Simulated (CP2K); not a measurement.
**[AlH4]− (SMILES [H][Al-]([H])([H])[H]) at AM1**

Aim: the energy change on altering one bond length of [AlH4]− at AM1, from 2 runs. 

Program for the calculation: CP2K 2026.2.

2 further runs of the same task are left out: 2 set aside as unsound or not needed.

## Step 1: The structure to begin with

The species is [AlH4]− (5 atoms), meant as a singlet with charge -1. As SMILES, `[H][Al-]([H])([H])[H]`. The shape comes from GFN2-xTB, which is rough for such elements, and wasn't checked as a minimum.

Bond lengths: Al1–H2 1.627 Å, Al1–H3 1.628 Å, Al1–H4 1.628 Å, Al1–H5 1.628 Å. Angles: H2–Al1–H3 109.3°, H2–Al1–H4 109.4°, H2–Al1–H5 109.6°, H3–Al1–H4 109.3°, H3–Al1–H5 109.5°, H4–Al1–H5 109.6°.

## Step 2: Energy and gradient at AM1

mol.inp reads:

```
&GLOBAL
  PROJECT_NAME mol
  RUN_TYPE ENERGY_FORCE
  PRINT_LEVEL MEDIUM
&END GLOBAL
&FORCE_EVAL
  METHOD Quickstep
  &DFT
    CHARGE -1
    &QS
      METHOD AM1
      EPS_DEFAULT 1.0E-10
      &SE
        &COULOMB
          CUTOFF [angstrom] 50
          RC_RANGE [angstrom] 0
        &END COULOMB
        &EXCHANGE
          CUTOFF [angstrom] 50
          RC_RANGE [angstrom] 0
        &END EXCHANGE
      &END SE
    &END QS
    &POISSON
      PERIODIC NONE
      POISSON_SOLVER ANALYTIC
    &END POISSON
    &SCF
      SCF_GUESS ATOMIC
      EPS_SCF 1.0E-07
      MAX_SCF 30
      &OT
        MINIMIZER DIIS
        PRECONDITIONER FULL_SINGLE_INVERSE
      &END OT
      &OUTER_SCF
        EPS_SCF 1.0E-07
        MAX_SCF 5
      &END OUTER_SCF
    &END SCF
    &PRINT
      &MOMENTS
        PERIODIC F
        REFERENCE COM
        MAX_MOMENT 1
      &END MOMENTS
      &MO_CUBES
        NLUMO 5
        NHOMO -1
        WRITE_CUBE F
      &END MO_CUBES
      &HIRSHFELD OFF
      &END HIRSHFELD
    &END PRINT
  &END DFT
  &SUBSYS
    &CELL
      ABC 18.3 18.7 18.2
      PERIODIC NONE
    &END CELL
    &COORD
      Al    -0.001450    -0.001080    -0.000010
      H      0.012860    -0.019320     1.627070
      H      1.530040     0.013000    -0.552880
      H     -0.773910     1.334120    -0.520140
      H     -0.767540    -1.326720    -0.554050
    &END COORD
    &TOPOLOGY
      &CENTER_COORDINATES
      &END CENTER_COORDINATES
    &END TOPOLOGY
  &END SUBSYS
  &PRINT
    &FORCES ON
    &END FORCES
  &END PRINT
&END FORCE_EVAL
```

Started as:

```
$ OMP_NUM_THREADS=1 cp2k.psmp mol.inp > mol.out
```

The program printed:

```text
CP2K| version string:                                       CP2K version 2026.2
[...]
 GLOBAL| Method name                                                        CP2K
[...]
 GLOBAL| Run type                                                   ENERGY_FORCE
[...]
                             - Atoms:                                          5
[...]
                             - Spherical basis functions:                      8
[...]
 Number of electrons:                                                          8
[...]
     1 OT DIIS     0.80E-01    0.0     0.37559043        -3.0726358009 -3.07E+00
[...]
    28 OT DIIS     0.80E-01    0.0     0.00000007        -3.8873384970 -7.02E-14
  *** SCF run converged in    28 steps ***
  Core-core repulsion energy [eV]:                            113.46703850808854
  Core Hamiltonian energy [eV]:                              -148.04074958923340
  Two-electron integral energy [eV]:                         -142.41229787990119
  Electronic energy [eV]:                                    -219.24689852918399
  Total energy [eV]:                                         -105.77986002109544
  Atomic reference energy [eV]:                               104.49096089317328
  Heat of formation [kcal/mol]:                               -29.72272234486788
[...]
 SE_DIPOLE| Moment [Debye]         -0.00010408      -0.00044169      -0.00074618
 SE_DIPOLE| Derivative [a.u.]       0.00000000       0.00000000       0.00000000
 *** WARNING in qs_scf_post_se.F:140 :: Printing of MO cube files not ***
 *** implemented for Semi-Empirical method.                           ***
 ENERGY| Total FORCE_EVAL ( QS ) energy [hartree]             -3.887338496958131
 FORCES| Atomic forces [hartree/bohr]
 FORCES|   Atom     x               y               z               |f|
 FORCES|      1  3.68068962E-04  2.15204574E-04 -1.17845705E-04   4.42352099E-04
 FORCES|      2 -4.36983766E-04  4.22410986E-04 -4.23457312E-02   4.23500926E-02
 FORCES|      3 -4.00063748E-02 -4.36934263E-04  1.44098057E-02   4.25246215E-02
 FORCES|      4  2.00664460E-02 -3.48928795E-02  1.35561505E-02   4.24728679E-02
 FORCES|      5  2.00088436E-02  3.46921982E-02  1.44976207E-02   4.25920585E-02
 FORCES| Sum    -1.38777878E-17  0.00000000E+00 -2.08166817E-17
 FORCES| Total atomic force                                       2.50185378E-17
[...]
```

It took 1.1 s on 1 thread of Intel Xeon 6975P-C (Granite Rapids), shared host; peak memory 0.18 GiB.

## Step 3: The distorted shape at the same level

calc.inp reads:

```
&force_eval
   method QUICKSTEP
   &dft
      charge -1
      &qs
         method AM1
         eps_default 1.0E-10
         &se
            &coulomb
               cutoff [angstrom] 50
               rc_range [angstrom] 0
            &end coulomb
            &exchange
               cutoff [angstrom] 50
               rc_range [angstrom] 0
            &end exchange
         &end se
      &end qs
      # no periodic images
      &poisson
         periodic NONE
         poisson_solver ANALYTIC
      &end poisson
      &scf
         scf_guess ATOMIC
         eps_scf 1.0E-07
         max_scf 30
         &ot
            minimizer DIIS
            preconditioner FULL_SINGLE_INVERSE
         &end ot
         &outer_scf
            eps_scf 1.0E-07
            max_scf 5
         &end outer_scf
      &end scf
      &print
         &moments
            periodic F
            reference COM
            max_moment 1
         &end moments
         &mo_cubes
            nlumo 5
            nhomo -1
            write_cube F
         &end mo_cubes
         &hirshfeld OFF
         &end hirshfeld
      &end print
   &end dft
   &subsys
      # vacuum box
      &cell
         abc 18.3 18.5 18.2
         periodic NONE
      &end cell
      &coord
         Al    -0.078068    -0.133659    -0.055420
         H     -0.063758    -0.151899     1.571660
         H      1.453422    -0.119579    -0.608290
         H     -0.850528     1.201541    -0.575550
         H     -0.767540    -1.326720    -0.554050
      &end coord
      &topology
         &center_coordinates
         &end center_coordinates
      &end topology
   &end subsys
   # extra output
   &print
      &forces ON
      &end forces
   &end print
&end force_eval

&global
   project_name calc
   run_type ENERGY_FORCE
   print_level MEDIUM
&end global
```

Started as:

```
$ OMP_NUM_THREADS=1 cp2k.psmp calc.inp > calc.out
```

The program printed:

```text
CP2K| version string:                                       CP2K version 2026.2
[...]
 GLOBAL| Method name                                                        CP2K
[...]
 GLOBAL| Run type                                                   ENERGY_FORCE
[...]
                             - Atoms:                                          5
[...]
                             - Spherical basis functions:                      8
[...]
 Number of electrons:                                                          8
[...]
     1 OT DIIS     0.80E-01    0.0     0.39599387        -3.0643730551 -3.06E+00
[...]
    27 OT DIIS     0.80E-01    0.0     0.00000008        -3.8950280226 -4.22E-14
  *** SCF run converged in    27 steps ***
  Core-core repulsion energy [eV]:                            115.82304850157024
  Core Hamiltonian energy [eV]:                              -148.92176567954667
  Two-electron integral energy [eV]:                         -145.78077095252701
  Electronic energy [eV]:                                    -221.81215115581020
  Total energy [eV]:                                         -105.98910265423994
  Atomic reference energy [eV]:                               104.49096089317328
  Heat of formation [kcal/mol]:                               -34.54797247727260
[...]
 SE_DIPOLE| Moment [Debye]          0.04391355       0.07606411       0.03131146
 SE_DIPOLE| Derivative [a.u.]       0.00000000       0.00000000       0.00000000
 *** WARNING in qs_scf_post_se.F:140 :: Printing of MO cube files not ***
 *** implemented for Semi-Empirical method.                           ***
 ENERGY| Total FORCE_EVAL ( QS ) energy [hartree]             -3.895028022571661
 FORCES| Atomic forces [hartree/bohr]
 FORCES|   Atom     x               y               z               |f|
 FORCES|      1  1.65349631E-02  2.81874844E-02  1.15728347E-02   3.46679937E-02
 FORCES|      2 -2.03368709E-05  1.14361260E-03 -4.21149846E-02   4.21305137E-02
 FORCES|      3 -3.96558388E-02  2.81585870E-04  1.47341142E-02   4.23055429E-02
 FORCES|      4  2.05170440E-02 -3.42320508E-02  1.38795491E-02   4.22542812E-02
 FORCES|      5  2.62416859E-03  4.61936790E-03  1.92848659E-03   5.65189181E-03
 FORCES| Sum    -4.16333634E-17  0.00000000E+00 -5.55111512E-17
 FORCES| Total atomic force                                       6.93889390E-17
[...]
```

Wall time 1.1 s (1 thread of Intel Xeon 6975P-C (Granite Rapids), shared host); peak memory 0.19 GiB.

## Step 4: Summary of results

At AM1:

| quantity | value |
| --- | --- |
| first shape: total energy | -3.88734 Eh |
| first shape: heat of formation at this unrelaxed shape | -29.7 kcal/mol |
| first shape: largest force on an atom | 2.190 eV/Å |
| distorted shape: total energy | -3.89503 Eh |
| distorted shape: heat of formation at this unrelaxed shape | -34.5 kcal/mol |
| distorted shape: largest force on an atom | 2.175 eV/Å |
| energy change with the Al1–H5 bond shortened from 1.628 to 1.465 Å | -0.209 eV |

**Reading.** With the Al1–H5 bond shortened from 1.628 to 1.465 Å the energy falls by 0.21 eV (4.8 kcal/mol). The first shape isn't relaxed at this level, so the change isn't measured from a minimum. The largest force (first shape) is 2.19 eV/Å: the shape isn't a stationary point for this species at this level.
